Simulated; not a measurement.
Species: C, net charge 0, triplet state.

Quantity: ionisation energy (to the doublet state of charge +1; each state is the SCF solution reached for its spin), in eV. Correlated levels leave the core frozen unless marked. Open shells are spin-unrestricted. No spin-orbit coupling. No relativistic terms. CBS(X,Y): correlation extrapolated as X^-3; Hartree-Fock from the larger set. The bracket is a focal-point correction in the basis named.

Measured: 11.26 eV (NIST ASD by pymatgen's periodic table); it holds spin-orbit and relativistic effects, which these rows lack, and core correlation, which the frozen-core levels lack.

| level | program | ionisation energy (eV) | error against measurement |
|---|---|---|---|
| SVWN5/def2-TZVPD | unnamed code | 11.68 | 0.42 |
| BHLYP/def2-TZVPD | unnamed code | 11.35 | 0.09 |
| CAM-B3LYP/def2-TZVPD | unnamed code | 11.56 | 0.30 |
| wB97M-V/def2-TZVPD | unnamed code | 11.30 | 0.04 |
| MP2/aug-cc-pVQZ | unnamed code | 11.28 | 0.02 |
| MP2/CBS(aug-cc-pVTZ,aug-cc-pVQZ) | unnamed code | 11.30 | 0.04 |
| RI-MP2/aug-cc-pVQZ | unnamed code | 11.28 | 0.02 |
| RI-MP2/CBS(aug-cc-pVTZ,aug-cc-pVQZ) | unnamed code | 11.30 | 0.04 |
| RI-MP2/CBS(aug-cc-pVTZ,aug-cc-pVQZ)+[CCSD(T)-MP2]/aug-cc-pVTZ | unnamed code | 11.23 | -0.03 |
| CCSD(T)/CBS(aug-cc-pVTZ,aug-cc-pVQZ) | unnamed code | 11.22 | -0.04 |

The program is an electronic-structure code.
